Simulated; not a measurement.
Input file for the program: U-CCSD(T)/6-31G on NH3 (SMILES N), a point of a bond scan (R = 2.027 Å).

Input:
```yaml
crystal:
  periodic: [false, false, false]
  atoms:
    - {symbol: N, position_ang: [0.00036149, -0.00090697, 0.11164536]}
    - {symbol: H, position_ang: [-1.17150125, -1.47385065, -0.64088538]}
    - {symbol: H, position_ang: [-0.69817403, 1.75734863, -0.61616862]}
    - {symbol: H, position_ang: [1.86352991, -0.26807943, -0.64091706]}
basis:
  gaussian:
    orbitals: 6-31G
correlation: {method: ccsd_t, electrons: outside_noble_gas}
scf: {omitted_lower_state_checks: [cluster_reference]}
magnetization: {spin_polarized: true, initial_magnetization: 0}
```

The log:

```
WARN dft: RAYON_NUM_THREADS=1 ignored (pool sized by the plan → 1); use --threads N
Functional definition: HF
these checks for a lower state are left out or cut short: cluster_reference
integrals: 0.00 GiB planned
228 factors; integrals over basis functions are off by at most 2.1e-4 eV
mean field: 0.04 GiB planned
mean field evaluation 1: about -1511.6003 eV, gradient 1.4e1 eV
mean field evaluation 2: about -1511.5984 eV, gradient 1.4e1 eV
mean field evaluation 4: about -1512.8270 eV, gradient 8.0e-1 eV
mean field evaluation 8: about -1512.8499 eV, gradient 4.4e-2 eV
mean field evaluation 16: about -1512.8499 eV, gradient 8.7e-4 eV
mean field evaluation 32: about -1519.8548 eV, gradient 6.6e0 eV
mean field evaluation 64: about -1512.6469 eV, gradient 4.5e0 eV
mean field -1520.58485697 eV, -55.8804628042 hartree, gradient 1.3e-6 eV, S^2 2.668591; 5 other end points of the search recorded, 0 dependent functions left out
1 core orbitals not correlated
reference -1520.58485697 eV, -55.8804628042 hartree; 4, 4 occupied and 10, 10 virtual orbitals, 228 factors
second order -0.92654977 eV of doubles, -0.00000000 eV of singles
coupled cluster: 0.04 GiB planned
cycle   1  -1.10573528 eV  change   -1.8e-1 eV  update   4.5e-2
cycle   2  -1.25129587 eV  change   -1.5e-1 eV  update   3.1e-2
cycle   3  -1.32935491 eV  change   -7.8e-2 eV  update   2.2e-2
cycle   4  -1.38954692 eV  change   -6.0e-2 eV  update   1.7e-2
cycle   5  -1.49460087 eV  change   -1.1e-1 eV  update   1.4e-2
cycle   6  -1.54027159 eV  change   -4.6e-2 eV  update   1.0e-2
cycle   7  -1.57572859 eV  change   -3.5e-2 eV  update   8.2e-3
cycle   8  -1.61801079 eV  change   -4.2e-2 eV  update   6.6e-3
cycle   9  -1.64808156 eV  change   -3.0e-2 eV  update   4.0e-3
cycle  10  -1.66128056 eV  change   -1.3e-2 eV  update   1.6e-3
cycle  11  -1.66371987 eV  change   -2.4e-3 eV  update   7.5e-4
cycle  12  -1.66486949 eV  change   -1.1e-3 eV  update   4.8e-4
cycle  13  -1.66455312 eV  change    3.2e-4 eV  update   3.4e-4
cycle  14  -1.66412159 eV  change    4.3e-4 eV  update   1.8e-4
cycle  15  -1.66400741 eV  change    1.1e-4 eV  update   7.4e-5
cycle  16  -1.66413779 eV  change   -1.3e-4 eV  update   4.2e-5
cycle  17  -1.66428761 eV  change   -1.5e-4 eV  update   2.4e-5
cycle  18  -1.66434960 eV  change   -6.2e-5 eV  update   1.3e-5
cycle  19  -1.66438752 eV  change   -3.8e-5 eV  update   8.9e-6
cycle  20  -1.66439915 eV  change   -1.2e-5 eV  update   5.6e-6
cycle  21  -1.66439841 eV  change    7.3e-7 eV  update   2.9e-6
coupled cluster: 0.04 GiB planned
perturbative correction -0.08967069 eV, -0.0032953371 hartree
WARN: the results are in doubt because among natural orbitals full CI differs from the method by -0.229 eV
Total energy: -1522.33892608 eV, -55.9449236549 hartree
In doubt: among natural orbitals full CI differs from the method by -0.229 eV
Checks for a lower state left out: cluster_reference
```

The run converged. Its determinant has ⟨S²⟩ = 2.67, a mixture of spin states.

Warnings raised: large difference.

Cost: around 0.8 core-seconds (rough).
